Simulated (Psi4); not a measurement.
# CH4N (methyl amino radical): UBHLYP/def2-TZVP

Aim: the energy change on altering one bond length of CH4N (methyl amino radical) at UBHLYP/def2-TZVP, from 2 runs. 

The results are computed with Psi4 1.11.

1 further run of the same task is left out (set aside as unsound or not needed).

**1. Starting point**

CH4N: 6 atoms, total charge 0, spin state doublet. SMILES: `C[NH]`. The shape is that of a PBE0-D4/def2-TZVP optimisation.

Bond lengths: C1–N2 1.430 Å, C1–H3 1.101 Å, C1–H4 1.091 Å, C1–H5 1.101 Å, N2–H6 1.025 Å. Angles: C1–N2–H6 106.9°, N2–C1–H3 111.4°, N2–C1–H4 110.8°, N2–C1–H5 111.7°, H3–C1–H4 108.5°, H3–C1–H5 105.6°, H4–C1–H5 108.6°.

**2. A single-point energy at UBHLYP/def2-TZVP**

Contents of job.py:

```python
import psi4

psi4.set_memory('1600 MB')
psi4.set_num_threads(1)
psi4.set_output_file('run.log', False)

mol = psi4.geometry("""
0 2
C     -0.12869035    -0.51646215    -0.44843201
N     -0.53706016     0.79954312     1.87536421
H     -0.50512379     0.70581271    -2.09003709
H     -1.34718575    -2.17564169    -0.57390982
H      1.84985290    -1.12835547    -0.64666428
H      0.66820716     2.31510348     1.88349003
units bohr
symmetry c1
""")

psi4.set_options({
    'basis': 'def2-TZVP',
    'reference': 'uks',
    'puream': True,
    'e_convergence': 1e-09,
    'd_convergence': 1e-08,
    'scf_type': 'pk',
    'dft_radial_points': 99,
    'dft_spherical_points': 590,
    'maxiter': 200,
})

e, wfn = psi4.energy("bhhlyp", return_wfn=True)
psi4.oeprop(wfn, "MULLIKEN_CHARGES", "WIBERG_LOWDIN_INDICES", "MAYER_INDICES")
print(f'bhhlyp energy: {e:.10f} Eh')
for k, v in sorted(psi4.core.scalar_variables().items()):
    print(f'{k:45s} {v:18.10f}')
```

Launch:

```bash
$ python job.py
```

run.log (excerpt; [...] marks lines left out):

```text
[...]
  Running in c1 symmetry.
[...]
  Nuclear repulsion =   36.269361590304371
[...]
  Multiplicity = 2
[...]
  Nalpha       = 9
  Nbeta        = 8
[...]
    Number of basis functions: 86
[...]
   @UKS iter   1:   -95.02428908172658   -4.96089e-01   6.16190e-03 ADIIS/DIIS
[...]
   @UKS iter  13:   -95.17220654581335   -2.84217e-12   6.34056e-09 DIIS
[...]
   @S^2 Observed:                7.555864598E-01
[...]
    Orbital Energies [Eh]
    ---------------------
    Alpha Occupied:
       1A    -14.815572     2A    -10.605381     3A     -1.011963
       4A     -0.754418     5A     -0.548982     6A     -0.519914
       7A     -0.475575     8A     -0.360615     9A     -0.344220
    Alpha Virtual:
      10A      0.067081    11A      0.103785    12A      0.146889
      13A      0.153032    14A      0.180187    15A      0.252075
      16A      0.255797    17A      0.348931    18A      0.389382
      19A      0.418680    20A      0.437538    21A      0.451130
      22A      0.507425    23A      0.526277    24A      0.551525
      25A      0.576038    26A      0.638064    27A      0.730443
[...]
  @UKS Final Energy:   -95.17220654581335
   => Energetics <=
    Nuclear Repulsion Energy =             36.2693615903043707
    One-Electron Energy =                -199.3855751431943872
    Two-Electron Energy =                  75.0908600087168594
    DFT Exchange-Correlation Energy =      -7.1468530016401752
    Empirical Dispersion Energy =           0.0000000000000000
    VV10 Nonlocal Energy =                  0.0000000000000000
    Total Energy =                        -95.1722065458133528
[...]
 Multipole Moments:
 ------------------------------------------------------------------------------------
     Multipole            Electronic (a.u.)      Nuclear  (a.u.)        Total (a.u.)
 ------------------------------------------------------------------------------------
 L = 1.  Multiply by 2.5417464519 to convert [e a0] to [Debye]
 Dipole X            :         -0.3981924            0.8852400            0.4870476
 Dipole Y            :          0.5895437           -0.4528197            0.1367240
 Dipole Z            :          1.3903406           -1.9943435           -0.6040029
 Magnitude           :                                                    0.7878631
[...]
  Mulliken Charges: (a.u.)
   Center  Symbol    Alpha    Beta     Spin     Total
       1     C     3.07727  3.16286 -0.08559 -0.24012
       2     N     4.16381  3.16391  0.99990 -0.32772
       3     H     0.46931  0.40938  0.05992  0.12131
       4     H     0.43811  0.43751  0.00060  0.12437
       5     H     0.46867  0.41058  0.05809  0.12076
       6     H     0.38284  0.41576 -0.03292  0.20140
   Total alpha =  9.00000, Total beta =  8.00000, Total charge = -0.00000
  Mayer Bond Indices:
[...]
```

On the terminal:

```text
bhhlyp energy: -95.1722065458 Eh
CURRENT ENERGY                                    -95.1722065458
CURRENT REFERENCE ENERGY                          -95.1722065458
DD SOLVATION ENERGY                                 0.0000000000
DFT FUNCTIONAL TOTAL ENERGY                       -95.1722065458
DFT TOTAL ENERGY                                  -95.1722065458
DFT VV10 ENERGY                                     0.0000000000
DFT XC ENERGY                                      -7.1468530016
GRID ELECTRONS ALPHA                                9.0000000373
GRID ELECTRONS BETA                                 7.9999999957
GRID ELECTRONS TOTAL                               17.0000000330
NUCLEAR REPULSION ENERGY                           36.2693615903
ONE-ELECTRON ENERGY                              -199.3855751432
PCM POLARIZATION ENERGY                             0.0000000000
PE ENERGY                                           0.0000000000
SCF ITERATION ENERGY                              -95.1722065458
SCF ITERATIONS                                     13.0000000000
SCF TOTAL ENERGY                                  -95.1722065458
TWO-ELECTRON ENERGY                                75.0908600087
XC GRID RADIAL POINTS                              99.0000000000
XC GRID SPHERICAL POINTS                          590.0000000000
XC GRID TOTAL POINTS                           335860.0000000000
```

Wall time 29 s (1 thread of Intel Xeon Platinum 8375C at 2.90GHz (Ice Lake), shared host); peak memory 0.73 GiB.

**3. The distorted shape: energy and gradient at UBHLYP/def2-TZVP**

Contents of ch4n.json:

```json
{
 "schema_name": "qcschema_input",
 "schema_version": 1,
 "molecule": {
  "schema_name": "qcschema_molecule",
  "schema_version": 2,
  "symbols": ["C", "N", "H", "H", "H", "H"],
  "geometry": [0.17246208, -1.49430093, 0.86487662, -0.23590774, -0.17829566, 3.18867284, -0.50512379, 0.70581271, -2.09003709, -1.04603333, -3.15348047, 0.73939881, 2.15100533, -2.10619425, 0.66664435, 0.96935958, 1.33726469, 3.19679866],
  "molecular_charge": 0,
  "molecular_multiplicity": 2,
  "fix_symmetry": "c1",
  "fix_com": true,
  "fix_orientation": true
 },
 "driver": "gradient",
 "model": {
  "method": "bhhlyp",
  "basis": "def2-TZVP"
 },
 "keywords": {
  "reference": "uks",
  "puream": true,
  "e_convergence": 1e-09,
  "d_convergence": 1e-08,
  "scf_type": "pk",
  "dft_radial_points": 99,
  "dft_spherical_points": 590,
  "maxiter": 200,
  "scf_properties": ["LOWDIN_CHARGES", "MULLIKEN_CHARGES", "WIBERG_LOWDIN_INDICES"]
 }
}
```

Launch:

```bash
$ psi4 --qcschema ch4n.json -n 1 --memory 1600MB
```

stdout (excerpt; [...] marks lines left out):

```text
[...]
  Running in c1 symmetry.
[...]
  Nuclear repulsion =   34.304649241531010
[...]
  Multiplicity = 2
[...]
  Nalpha       = 9
  Nbeta        = 8
[...]
    Number of basis functions: 86
[...]
   @UKS iter   1:   -94.74435906631020   -4.65060e-01   7.77353e-03 ADIIS/DIIS
[...]
   @UKS iter  17:   -95.06320076409129   -1.86162e-11   9.38692e-09 DIIS
[...]
   @S^2 Observed:                9.778434647E-01
[...]
  @UKS Final Energy:   -95.06320076409129
   => Energetics <=
    Nuclear Repulsion Energy =             34.3046492415310098
    One-Electron Energy =                -195.2732188676948795
    Two-Electron Energy =                  72.9678769788596497
    DFT Exchange-Correlation Energy =      -7.0625081167870878
    Empirical Dispersion Energy =           0.0000000000000000
    VV10 Nonlocal Energy =                  0.0000000000000000
    Total Energy =                        -95.0632007640912917
[...]
 Multipole Moments:
 ------------------------------------------------------------------------------------
     Multipole            Electronic (a.u.)      Nuclear  (a.u.)        Total (a.u.)
 ------------------------------------------------------------------------------------
 L = 1.  Multiply by 2.5417464519 to convert [e a0] to [Debye]
 Dipole X            :         -0.3749462            0.9526261            0.5776799
 Dipole Y            :         13.3589451          -13.4304725           -0.0715275
 Dipole Z            :        -30.3280779           30.0227743           -0.3053036
 Magnitude           :                                                    0.6572979
[...]
  -Total Gradient:
     Atom            X                  Y                   Z
    ------   -----------------  -----------------  -----------------
       1        0.000061426055    -0.010394300262    -0.060927493447
       2       -0.002517782593     0.008527278026     0.067623930248
       3       -0.006914537943     0.022944177753    -0.029681012469
       4        0.003600468479    -0.013370660555     0.010199681495
       5        0.006629246719    -0.018711062528     0.017396448248
       6       -0.000858905683     0.011004242407    -0.004611568374
[...]
```

The result, in JSON:

```text
{
 "driver": "gradient",
 "model": {
  "method": "bhhlyp",
  "basis": "def2-TZVP"
 },
 "success": true,
 "return_result": [6.142605547581129e-05, -0.010394300262187808, -0.060927493447143044, -0.0025177825933889453, 0.008527278025562517, 0.06762393024817559, -0.006914537942661332, 0.022944177752572747, -0.029681012469073734, 0.003600468478729024, -0.013370660554865355, 0.010199681495061824, 0.006629246719478496, -0.01871106252846655, 0.017396448248185124, -0.0008589056828673669, 0.011004242406742595, -0.004611568373875269],
 "properties": {
  "calcinfo_nbasis": 86,
  "calcinfo_nmo": 86,
  "calcinfo_nalpha": 9,
  "calcinfo_nbeta": 8,
  "calcinfo_natom": 6,
  "nuclear_repulsion_energy": 34.30464924153101,
  "return_energy": -95.06320076409129,
  "return_gradient": [6.142605547581129e-05, -0.010394300262187808, -0.060927493447143044, -0.0025177825933889453, 0.008527278025562517, 0.06762393024817559, -0.006914537942661332, 0.022944177752572747, -0.029681012469073734, 0.003600468478729024, -0.013370660554865355, 0.010199681495061824, 0.006629246719478496, -0.01871106252846655, 0.017396448248185124, -0.0008589056828673669, 0.011004242406742595, -0.004611568373875269],
  "scf_one_electron_energy": -195.27321886769488,
  "scf_two_electron_energy": 72.96787697885965,
  "scf_xc_energy": -7.062508116787088,
  "scf_dipole_moment": [0.5776798631319034, -0.07152746311896507, -0.3053035592512252],
  "scf_total_energy": -95.06320076409129,
  "scf_total_gradient": [6.142605547581129e-05, -0.010394300262187808, -0.060927493447143044, -0.0025177825933889453, 0.008527278025562517, 0.06762393024817559, -0.006914537942661332, 0.022944177752572747, -0.029681012469073734, 0.003600468478729024, -0.013370660554865355, 0.010199681495061824, 0.006629246719478496, -0.01871106252846655, 0.017396448248185124, -0.0008589056828673669, 0.011004242406742595, -0.004611568373875269],
  "scf_iterations": 17
 }
}
```

Wall time 40 s (1 thread of Intel Xeon Platinum 8375C at 2.90GHz (Ice Lake), shared host); peak memory 0.73 GiB.

**4. Results**

At UBHLYP/def2-TZVP:

```
                                                         quantity         value
                                        first shape: total energy  -95.17221 Eh
                                       first shape: dipole moment        2.00 D
                  first shape: HOMO energy (highest over α and β)      -9.16 eV
                   first shape: LUMO energy (lowest over α and β)      -0.63 eV
                                                first shape: ⟨S²⟩         0.756
                                    distorted shape: total energy  -95.06320 Eh
                                   distorted shape: dipole moment        1.67 D
              distorted shape: HOMO energy (highest over α and β)      -8.96 eV
               distorted shape: LUMO energy (lowest over α and β)      -1.69 eV
                                            distorted shape: ⟨S²⟩         0.978
                        distorted shape: largest force on an atom    3.507 eV/Å
energy change with the C1–H3 bond stretched from 1.101 to 1.982 Å      2.966 eV
```

With the C1–H3 bond stretched from 1.101 to 1.982 Å the energy rises by 2.97 eV (68 kcal/mol). The first shape isn't relaxed at this level, so the change isn't measured from a minimum. Mulliken charges (first shape) run from -0.33 on N2 to +0.20 on H6; they depend strongly on the basis. ⟨S²⟩ (distorted shape) is 0.98 where a pure doublet has 0.75: the reference is spin-contaminated. Mulliken charges (distorted shape) run from -0.31 on N2 to +0.22 on H6; they depend strongly on the basis.
